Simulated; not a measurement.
Here is the system:

LuBrO:
```yaml
crystal:
  lattice:
    - [3.78084, 0.00000, 0.00000]
    - [0.00000, 3.78084, 0.00000]
    - [0.00000, 0.00000, 9.48719]
  atoms:
    - { symbol: Lu, position: [0.00000, 0.50000, 0.38260] }
    - { symbol: Lu, position: [0.50000, 0.00000, 0.61740] }
    - { symbol: Br, position: [0.50000, 0.00000, 0.20506] }
    - { symbol: Br, position: [0.00000, 0.50000, 0.79494] }
    - { symbol: O, position: [0.00000, 0.00000, 0.50000] }
    - { symbol: O, position: [0.50000, 0.50000, 0.50000] }
```

This is the PBE-relaxed structure. Cartesian axes are those of the cell as given.

Problem. All from PBE in a plane-wave PAW code, unless another level is named. Give the hole effective mass, band 2 of 2 at the edge.

Solution. 0.36 along x, 6.5 along z (mₑ).

Problem. Give the electron effective mass.

Solution. 0.29, 0.29, 2.9 mₑ (principal values).

Problem. Give the weight of the conduction-edge state by species (Voronoi cells).

Solution. Br 50 %, Lu 41 %, O 9 %.

Problem. And the valence-band maximum?

Solution. at Γ.

Space group P4/nmm. A phase with this formula and space group has been measured at room temperature (as given in COD 2214421: Acta Crystallographica Section E 63, i156 (2007)). The PBE relaxation kept the symmetry of its start; whether a distortion lowers the energy is not shown. The volume lies 15 % above the measured one (room temperature; 293 K; as given in COD 2214421: Acta Crystallographica Section E 63, i156 (2007)). A crystal of weakly bound layers computed without a dispersion correction: the cell and the soft elastic constants depend strongly on that. Scalar-relativistic: spin–orbit coupling is off unless named, which matters more the heavier the elements.

Potentials: the later of the program's two PAW sets.

Edges and masses are those of Kohn–Sham bands, whose gap is no quasiparticle gap.
